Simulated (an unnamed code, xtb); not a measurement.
C4H3+: which of two structures lies lower

Structure I is a singlet given by its coordinates and structure II is `[cH+]1c2c1C2`, a singlet. Both are isolated ions in the gas phase, relaxed with PBE0-D3(BJ)/def2-SVP.

I (Å):

```csv
atom,x (Å),y (Å),z (Å)
C,-1.1413,0.7477,-0.3619
C,-0.1647,-1.3394,0.9855
C,0.5317,-1.3142,-0.0897
C,-0.5032,-0.2516,0.0284
H,-1.6960,1.6166,-0.7012
H,1.2816,-1.5962,-0.8317
H,-0.5285,-1.6617,1.9633
```

Close contacts (Å): C1–C4 1.25, C2–C3 1.28, C2–C4 1.49, C3–C4 1.49, C1–H5 1.09, C2–H7 1.09, C3–H6 1.09.

II (Å):

```xyz
7

C    -1.7844   -0.5491   -0.5481
C    -0.4600   -0.3074   -0.6870
C    -1.0577   -1.3651    0.2507
C     0.3951   -1.1593    0.1530
H    -2.7888   -0.2680   -0.8711
H     0.8944   -0.6823    1.0094
H     0.9809   -1.9401   -0.3543
```

**Question.** Estimate E(II) − E(I) at the level CCSD(T)/def2-TZVP.

**Answer.** Calculated at CCSD(T)/def2-TZVP: E(II) − E(I) = −0.274 eV, so structure II lies lower.

Level by level:

| level | geometry | E(II) − E(I) (eV) | departure from the last row (eV) | job, with rough time for the two |
| --- | --- | --- | --- | --- |
| GFN2-xTB | GFN2-xTB | +1.361 | +1.635 | optimisation |
| HF/STO-3G | GFN2-xTB | +0.676 | +0.950 | single point, 0.24 s |
| r2SCAN-D4/def2-SVP | GFN2-xTB | −0.281 | −0.007 | single point, 3.1 s |
| PBE0-D3(BJ)/def2-SVP | PBE0-D3(BJ)/def2-SVP | −0.194 | +0.081 | optimisation, 19 s |
| HF/def2-TZVP | PBE0-D3(BJ)/def2-SVP | −0.037 | +0.237 | part of the CCSD(T) run |
| MP2/def2-TZVP | PBE0-D3(BJ)/def2-SVP | −0.543 | −0.269 | part of the CCSD(T) run |
| CCSD(T)/def2-TZVP | PBE0-D3(BJ)/def2-SVP | −0.274 |  | single point, 48 s |

GFN2-xTB, HF/STO-3G put the two in the other order. The largest departure from CCSD(T)/def2-TZVP is that of GFN2-xTB, 1.635 eV.

With harmonic frequencies from PBE0-D3(BJ)/def2-SVP (ideal gas, rigid rotor, one conformer each, 298.15 K, 1 atm): on the last row, ΔE + ΔZPE = −0.178, ΔH = −0.202, ΔG = −0.154 eV.

The T1 diagnostic of structure I is large, so the coupled-cluster value is less sure. The correlated steps freeze 4 core orbitals. Codes used: unnamed code, xtb 6.7.1; the last row on 1 thread of Arm Neoverse V1 on a shared host.
